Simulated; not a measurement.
# 1T (CdI2-type) PdTe2

Level of theory: PBE (PAW).

Numerical settings: plane-wave cutoff 500 eV, scalar-relativistic PAW data made under PBE.

Cell: relaxed at this level.

```json
{
 "volume_per_atom": "25.29 Å³/atom",
 "lattice_parameter_a": "4.102 Å",
 "lattice_parameter_c": "5.207 Å"
}
```

Note: the cell comes from a level without a dispersion term, which matters for the spacing of layers, chains or molecules.

Spin–orbit coupling is not included.

Static lattice: no zero-point or thermal effects.

The program is a first-principles code.
